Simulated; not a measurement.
Debugging a short molecular-dynamics run of H3O2Si, SMILES O[SiH]O (Python API).

The script, `h3o2si.py`:
```python
import dft as az
from ase import Atoms
import numpy as np

atoms = Atoms(['O', 'Si', 'O', 'H', 'H', 'H'], positions=[
    (-1.02349, -0.62929, -0.23192),
    (0.4391, 0.06916, -0.51885),
    (1.24893, -0.05441, 0.87677),
    (-1.66627, -0.72172, -0.92596),
    (0.24043, 1.46326, -0.89963),
    (0.76129, -0.127, 1.69959),
])
system = az.Crystal.molecule_from_ase(atoms)

setup = (
    system.calculation()
    .basis('def2-SVP')
    .functional('HF')
    .spin('collinear', total=1)
    .md('nvt_langevin', timestep=0.25, steps=20, temperature=300, initial_velocities='maxwell_boltzmann', seed=3, friction=0.01)
)
frames = []
setup.session().plan().execute(on_event=lambda e: frames.append(e['data']) if e['event'] == 'md_step' else None)
print('t (fs)   E_pot (eV)      E_kin (eV)   T (K)   d(0-1) (A)')
for f in frames[::2]:
    xyz = np.array(f['positions_ang'])
    print(f'{f["time_fs"]:6.2f} {f["lagrangian_ev"]:14.5f} {f["e_kin_ev"]:10.5f} {f["temperature_k"]:8.1f} {np.linalg.norm(xyz[0] - xyz[1]):9.4f}')
print('mean temperature', round(float(np.mean([f['temperature_k'] for f in frames])), 1), 'K')
```

```console
$ python h3o2si.py
Traceback (most recent call last):
  File "h3o2si.py", line 17, in <module>
    .basis('def2-SVP')
     ~~~~~^^^^^^^^^^^^
  ...
dft.errors.InputError: .basis: cutoff (an energy: a number in eV, or e.g. 30 * az.Ry) is a number, got 'def2-SVP'
```
(Library frames cut from the traceback.)

What is wrong, and how is it mended?

The fault: the basis name must go under gaussian=. Mended:

```diff
--- before
+++ after
@@ -16,3 +16,3 @@
     system.calculation()
-    .basis('def2-SVP')
+    .basis(gaussian='def2-SVP')
     .functional('HF')
```

With that change:

```console
$ python h3o2si.py
t (fs)   E_pot (eV)      E_kin (eV)   T (K)   d(0-1) (A)
  0.00   -11979.28338    0.19389    250.0    1.6460
  0.50   -11979.27536    0.17105    220.5    1.6454
  1.00   -11979.27148    0.16426    211.8    1.6451
  1.50   -11979.27175    0.14919    192.4    1.6452
  2.00   -11979.27357    0.14885    191.9    1.6457
  2.50   -11979.27498    0.15191    195.9    1.6463
  3.00   -11979.27427    0.16102    207.6    1.6470
  3.50   -11979.26958    0.15289    197.1    1.6475
  4.00   -11979.26121    0.14695    189.5    1.6477
  4.50   -11979.25031    0.14398    185.7    1.6477
  5.00   -11979.23857    0.12305    158.7    1.6475
mean temperature 200.8 K
```

Caveats:
- Total energies depend on the basis set; only differences at equal settings carry meaning.
- The trajectory is only some femtoseconds long, so its temperature is not equilibrated; where the script doesn't relax first, it starts from a rough generated geometry.
- The species is open-shell (spin multiplicity 2).
- The printed temperature counts all 3N degrees of freedom under Langevin dynamics, so the first row lies under the target.
- It ran for 8 s on 1 thread of Intel(R) Xeon(R) 6975P-C (Granite Rapids) (shared host), peak memory 0.19 GiB.

(Lines on the test bed's own set-up are left out of the output.)
